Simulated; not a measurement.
## How far each method lies from UCCSDT(Q) for HCCl, triplet

Geometry: that of the HCCl, singlet, kept fixed.

```xyz
3

C     0.0000   -0.1595    1.2148
Cl    0.0000    0.0287   -0.4563
H     0.0000    0.8931    1.5728
```

Basis cc-pVTZ. Only valence electrons are correlated (noble-gas cores frozen), which leaves 12 electrons in 72 orbitals. R marks a restricted (for open shells ROHF) determinant, U an unrestricted one. Active spaces: valence = (12e, 9o) chosen from the atoms' valence shells.

Full CI isn't at hand for all of this; UCCSDT(Q) serves as the reference, and is uncertain by the last step of the cluster series or more. The frozen core follows each run's orbitals, which can shift R against U totals by a few meV.

- UHF ⟨S²⟩: 2.020
- T1 diagnostic (RCCSD): 0.0320
- largest doubles amplitude (RCCSD): 0.029
- T1 diagnostic (UCCSD): 0.0249

```
                   level  E − E(UCCSDT(Q)) (kJ/mol)  share of correlation (%)     wall time
                     RHF                      922.1                      0.00             –
                     UHF                      906.3                      1.71             –
                    RMP2                      120.8                     86.90             –
                    UMP2                      120.8                     86.89             –
                   RCCSD                       41.8                     95.47             –
                   UCCSD                       41.4                     95.51             –
                RCCSD(T)                        4.8                     99.48         3.7 s
                UCCSD(T)                        4.8                     99.47         3.5 s
                 BCCD(T)                        4.5                     99.52    6 s (H100)
                  RCCSDT                        1.9                     99.79             –
                  UCCSDT                        1.8                     99.80             –
               RCCSDT(Q)                        0.4                     99.96   24 s (H100)
  CASSCF (valence space)                      794.8                     13.80             –
  NEVPT2 (valence space)                      172.1                     81.33           4 s
  MRCISD (valence space)                       84.7                     90.81             –
MRCISD+Q (valence space)                       18.1                     98.03  7.5 s (H100)
```

The correlation energy at UCCSDT(Q), counted from RHF, is -9.557 eV. That run took 21 s on 2 threads of AMD EPYC 7R13 with a shared H100 80 GB, shared host.

Times hold each run's SCF and search for its determinant on a shared host, so for small cases they say little of a method's own cost; rows without a card ran on 1 thread of AMD EPYC 7R13.

Natural occupations of CASSCF (valence space) about the gap: 1.993 1.980 1.968 1.005 1.005 0.032 0.023; effectively unpaired electrons, Σ n²(2−n)², 2.01.
